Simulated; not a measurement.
Reactions of C4H7NO (`C=C=C(N)OC`).

Program: an electronic-structure code. Geometries: PBE0-D4/def2-TZVP. ΔE: electronic, gas phase. CCSD(T)/CBS adds triple-zeta CCSD(T) − MP2 to the extrapolated MP2 energy (def2 sets, frozen cores). This one scheme is used for every species, atoms too. For atomizations the MP2-based limit and the directly extrapolated one differ by several kJ/mol either way, and by 10 to 25 for some Ge, Se and Sn compounds, so smaller differences from it don't rank the levels. Open shells (•) are unrestricted, without spin–orbit coupling. Spin–orbit coupling would lower the free atoms: a little for C, O. Each species was taken in one conformer, which may not be the lowest.

Order these by ΔE at CCSD(T)/CBS, lowest first. (Best estimate.)
A. `C=C=C(N)OC` + H₂ → `C=C=CN` + CH₃OH
B. `C=C=C(N)OC` → `O=C1CCCN1`
C. `C=C=C(N)OC` + CH₄ → `C=C=C(C)OC` + NH₃
D. `C=C=C(N)OC` + H–F → `C=C=C(N)F` + CH₃OH
E. `C=C=C(N)OC` → 4 C• + 7 H• + N• + O•

B (-2.72 eV), A (-0.65 eV), C (+0.03 eV), D (+0.40 eV), E (+54.58 eV).

Largest T1 diagnostic: 0.013, for `O=C1CCCN1`.

Wall-clock times of runs on species here: PBE0-D4/def2-TZVP vibrational analysis (9 runs), 0.15 s to 3.6 min each. They ran on 2 to 4 threads of various AMD EPYC and Arm Neoverse processors (where recorded). Some shared hosts; development build.
